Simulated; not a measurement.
Species: C₂H₂, charge 0, singlet. C2H2 (acetylene, SMILES C#C).
wB97X-D3(BJ)/def2-SVP geometry:
```xyz
4

C      0.0000     0.0000    -0.6037
C      0.0000     0.0000     0.6037
H      0.0000     0.0000    -1.6804
H      0.0000     0.0000     1.6804
```
Charge 0, spin multiplicity 1.

Hartree-Fock and MP2 correlation energies in hartree. Open shells are spin-unrestricted; no spin-orbit coupling. Correlated methods leave the cores frozen. No relativity.

| basis | X | E(HF) | E(corr, MP2) |
|---|---|---|---|
| cc-pVTZ | 3 | -76.84824 | -0.31058 |
| cc-pVQZ | 4 | -76.85324 | -0.32988 |
| cc-pV5Z | 5 | -76.85435 | withheld |

### Question
Fit E(corr) = E∞ + A/X³ to X = 3 and 4, predict X = 5, and compare with the run.

### Answer
A = (-0.31058 - (-0.32988))/(1/27 - 1/64) = 0.9014; E∞ = -0.32988 - A/64 = -0.34396; at X = 5, E∞ + A/125 = -0.33675. The run gave -0.33734, 0.59 mEh below the prediction. The same form on X = 4 and 5 gives E∞ = -0.34517, 1.20 mEh below the first estimate.
